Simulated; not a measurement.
We consider bcc Li, described by PBE (PAW).

Settings: plane-wave cutoff 520 eV, 18×18×18 k mesh, Fermi–Dirac smearing 0.1 eV, perturbation theory, force constants from a 6×6×6 q mesh, scalar-relativistic PAW data made under PBE.

Quasi-harmonic isothermal bulk modulus against temperature at zero pressure (zero-point motion included); the last value is withheld. Melting is not modelled: real lithium is already liquid at 500 K, so the rows from there on are for a hypothetical superheated bcc solid.

```
T (K)  isothermal bulk modulus (GPa)
-----  -----------------------------
300                             12.0
400                             11.4
500                             10.7
600                             10.1
700                              9.4
800                                ?
```

Task: Fit a straight line to the rows shown and predict the value at 800 K.

Result: Means: 500 K and 10.72 GPa. Σ(T − T̄)(y − ȳ) = -650.0 and Σ(T − T̄)² = 100000, so the slope is -0.0065 GPa/K. At 800 K: 10.72 + (-0.0065) × 300 = 8.8 GPa. The run gives 8.7 GPa.

Anharmonicity beyond the change of volume is left out, and so is the electrons' share.
